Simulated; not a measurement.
**One shape, several levels: NaLi (lithium sodium)**

We compute a comparison of 6 runs (B2PLYP/STO-3G, HSE06/STO-3G, UPBE/STO-3G, r2SCAN0/STO-3G, BCCD(T)/STO-3G, CCSDTQ/STO-3G) of NaLi (lithium sodium). 

Program for the calculation: unnamed code.

24 further runs of the same task are left out: 24 set aside as unsound or not needed.

### 1 Starting point

NaLi has 2 atoms, charge 0, and is taken as a singlet. SMILES: `[Li][Na]`. The Na2–Li1 distance was set to 7.025 Å, away from the relaxed value.

### 2 The energy at B2PLYP/STO-3G (run 1)

Input file job.yaml:

```yaml
crystal:
  periodic: [false, false, false]
  atoms:
    - {symbol: Li, position_ang: [0.000000, 0.000000, -4.215000]}
    - {symbol: Na, position_ang: [0.000000, 0.000000, 2.810000]}
basis:
  gaussian: {orbitals: STO-3G}
accuracy: high
hamiltonian: {xc: {name: B2PLYP}}
correlation: {frozen_orbitals: {Li: 0, Na: 1}}
total_charge: 0
```

The run is started by

```console
dft run job.yaml --threads 1 --pin off --max-ram 2610MiB --events-out events.jsonl --progress --plain --runs-dir runs
```

What it wrote:

```text
Warning: RAYON_NUM_THREADS=1 ignored (pool sized by the plan → 1); use --threads N
Functional definition: B2PLYP
  name "B2PLYP"
  parameter a = 0.53
  parameter c = 0.27
  exchange = (1 - a)*b88_x + a*exact_x
  correlation = (1 - c)*lyp_c + c*(mp2_os + mp2_ss)
198 factors; integrals over basis functions are off by at most 1.8e-8 eV
mean field evaluation 1: about -4554.6736 eV, gradient 1.3e1 eV
mean field evaluation 2: about -4554.6737 eV, gradient 1.3e1 eV
mean field evaluation 4: about -4554.9872 eV, gradient 2.0e0 eV
mean field evaluation 8: about -4555.0189 eV, gradient 2.0e-1 eV
mean field evaluation 16: about -4555.0204 eV, gradient 1.1e-5 eV
mean field -4555.02036888 eV, -167.3939110525 hartree, gradient 4.9e-9 eV, S^2 0.000000; 0 other end points of the search recorded, 0 dependent functions left out; unrestricted orbitals would lower it
1 core orbitals not correlated: weight in the atoms' cores, before any rotation towards them, 1.000 or more for the frozen orbitals, at most 0.000 for the correlated occupied ones
reference -4555.02039056 eV, -167.3939118493 hartree; 6, 6 occupied and 7, 7 virtual orbitals, 198 factors
second order -2.07436043 eV of doubles, -0.00000000 eV of singles
Total energy: -4555.58046787 eV, -167.4144943111 hartree
```

Run time: 1.2 s. Hardware: 1 thread of Arm Neoverse V1, shared host; peak memory 0.1 GiB.

### 3 A single-point energy at HSE06/STO-3G (run 2)

Input file job.yaml:

```yaml
crystal:
  periodic: [false, false, false]
  atoms:
    - {symbol: Li, position_ang: [0.000000, 0.000000, -4.215000]}
    - {symbol: Na, position_ang: [0.000000, 0.000000, 2.810000]}
basis:
  gaussian:
    orbitals: STO-3G
total_charge: 0
hamiltonian:
  xc: hse06
accuracy: high
```

The run is started by

```console
dft run job.yaml --threads 1 --pin off --max-ram 2610MiB --events-out events.jsonl --progress --plain --runs-dir runs
```

What it wrote:

```text
Warning: RAYON_NUM_THREADS=1 ignored (pool sized by the plan → 1); use --threads N
Functional definition: HSE06
  name "HSE06"
  parameter a = 0.25
  parameter omega = 0.11/bohr
  exchange = pbe_x - a*pbe_x_sr(omega) + a*exact_x_sr(omega)
  correlation = pbe_c
198 factors; integrals over basis functions are off by at most 1.8e-8 eV
71 factors; integrals over basis functions are off by at most 1.9e-9 eV
mean field evaluation 1: about -4554.8458 eV, gradient 1.6e1 eV
mean field evaluation 2: about -4535.3055 eV, gradient 2.9e1 eV
mean field evaluation 4: about -4536.1087 eV, gradient 2.2e1 eV
mean field evaluation 8: about -4555.1472 eV, gradient 9.2e0 eV
mean field evaluation 16: about -4555.5084 eV, gradient 7.5e-4 eV
mean field -4555.50839824 eV, -167.4118458010 hartree, gradient 3.5e-8 eV, S^2 0.000000; 0 other end points of the search recorded, 0 dependent functions left out
reference -4555.50840114 eV, -167.4118459072 hartree; 7, 7 occupied and 7, 7 virtual orbitals, 198 factors
Total energy: -4555.50840114 eV, -167.4118459072 hartree
```

Run time: 1.3 s. Hardware: 1 thread of Arm Neoverse V1, shared host; peak memory 0.098 GiB.

Run 3 isn't shown in full; the table further down has it.

### 4 A single-point energy at r2SCAN0/STO-3G (run 4)

Input file job.yaml:

```yaml
basis:
  gaussian: {orbitals: STO-3G}
crystal:
  periodic: [false, false, false]
  atoms:
    - {symbol: Li, position_ang: [0.000000, 0.000000, -4.215000]}
    - {symbol: Na, position_ang: [0.000000, 0.000000, 2.810000]}
hamiltonian: {xc: {name: r2SCAN0}}
accuracy: high
```

The run is started by

```console
dft run job.yaml --threads 1 --pin off --max-ram 2610MiB --events-out events.jsonl --progress --plain --runs-dir runs
```

What it wrote:

```text
Warning: RAYON_NUM_THREADS=1 ignored (pool sized by the plan → 1); use --threads N
Functional definition: r2SCAN0
  name "r2SCAN0"
[... 1 set-up line as earlier in the session ...]
  parameter k0 = 0.174
  parameter k1 = 0.065
  parameter a1 = 4.9479
  exchange = (1 - a)*r2scan_x(k0 = k0, k1 = k1, a1 = a1) + a*exact_x
  correlation = r2scan_c
198 factors; integrals over basis functions are off by at most 1.8e-8 eV
mean field evaluation 1: about -4557.1938 eV, gradient 1.6e1 eV
mean field evaluation 2: about -4537.6681 eV, gradient 2.9e1 eV
mean field evaluation 4: about -4557.6453 eV, gradient 3.1e0 eV
mean field evaluation 8: about -4557.6453 eV, gradient 3.1e0 eV
mean field evaluation 16: about -4557.7037 eV, gradient 5.7e-6 eV
mean field -4557.70371899 eV, -167.4925223502 hartree, gradient 2.3e-8 eV, S^2 0.000000; 0 other end points of the search recorded, 0 dependent functions left out
reference -4557.70371953 eV, -167.4925223703 hartree; 7, 7 occupied and 7, 7 virtual orbitals, 198 factors
Total energy: -4557.70371953 eV, -167.4925223703 hartree
```

Wall time 2.4 s (1 thread of Arm Neoverse V1, shared host); peak memory 0.14 GiB.

Run 5 isn't shown in full; the table further down has it.

### 5 The energy at CCSDTQ/STO-3G (run 6)

Input file run.yaml:

```yaml
crystal:
  periodic: [false, false, false]
  atoms:
    - {symbol: Li, position_ang: [0.000000, 0.000000, -4.215000]}
    - {symbol: Na, position_ang: [0.000000, 0.000000, 2.810000]}
basis:
  gaussian:
    orbitals: STO-3G
accuracy: high
correlation:
  method: ccsdtq
  frozen_orbitals: {Li: 0, Na: 1}
scf:
  omitted_lower_state_checks: [cluster_reference, increment]
```

The run is started by

```console
dft run run.yaml --threads 1 --pin off --max-ram 2610MiB --events-out events.jsonl --progress --plain --runs-dir runs
```

What it wrote, cut to the lines that bear on the results:

```text
Warning: RAYON_NUM_THREADS=1 ignored (pool sized by the plan → 1); use --threads N
Functional definition: HF
  name "HF"
[...]
198 factors; integrals over basis functions are off by at most 1.8e-8 eV
[...]
mean field -4546.32200006 eV, -167.0742518946 hartree, gradient 2.3e-8 eV, S^2 0.000000; 0 other end points of the search recorded, 0 dependent functions left out; unrestricted orbitals would lower it
1 core orbitals not correlated: weight in the atoms' cores, before any rotation towards them, 1.000 or more for the frozen orbitals, at most 0.000 for the correlated occupied ones
reference -4546.32200006 eV, -167.0742518946 hartree; 6, 6 occupied and 7, 7 virtual orbitals, 198 factors
second order -1.52344422 eV of doubles, -0.00000000 eV of singles
cycle   1  -1.80460262 eV  change   -2.8e-1 eV  update   1.0e-1
[...]
cycle  21  -2.19636363 eV  change  -6.7e-12 eV  update  1.2e-10
Total energy: -4548.51836370 eV, -167.1549667694 hartree
Checks for a lower state left out: cluster_reference, increment
```

Run time: 6.9 s. Hardware: 1 thread of Arm Neoverse V1, shared host; peak memory 0.24 GiB.

### 6 The series

| run | level | frozen core orbitals | energy (Eh) | wall time |
| --- | --- | --- | --- | --- |
| 1 | B2PLYP/STO-3G | 1 | -167.414494 | 1.2 s |
| 2 | HSE06/STO-3G | – | -167.411846 | 1.3 s |
| 3 | UPBE/STO-3G | – | -167.389048 | 5.4 s |
| 4 | r2SCAN0/STO-3G | – | -167.492522 | 2.4 s |
| 5 | BCCD(T)/STO-3G | 1 | -167.155122 | 0.22 s |
| 6 | CCSDTQ/STO-3G | 1 | -167.154967 | 6.9 s |

### 7 Outcome

```
                                         quantity          value
                              run 6: total energy  -167.15497 Eh
run 6: correlation energy (1 core orbital frozen)      -80.7 mEh
                             run 6: T1 diagnostic          0.007
```

Totals of different functionals can't be ranked against each other. In runs 1, 5, 6 the log says that unrestricted orbitals would lower the reference, so the values rest on an unstable closed-shell determinant (other closed-shell runs at this shape may share the fault). In runs 1, 2, 3, 4, 5, 6 the basis is minimal, so the values are rough. Spin contamination of the reference: run 3 ⟨S²⟩ = 0.29. All runs together took 17 s, the longest 6.9 s.
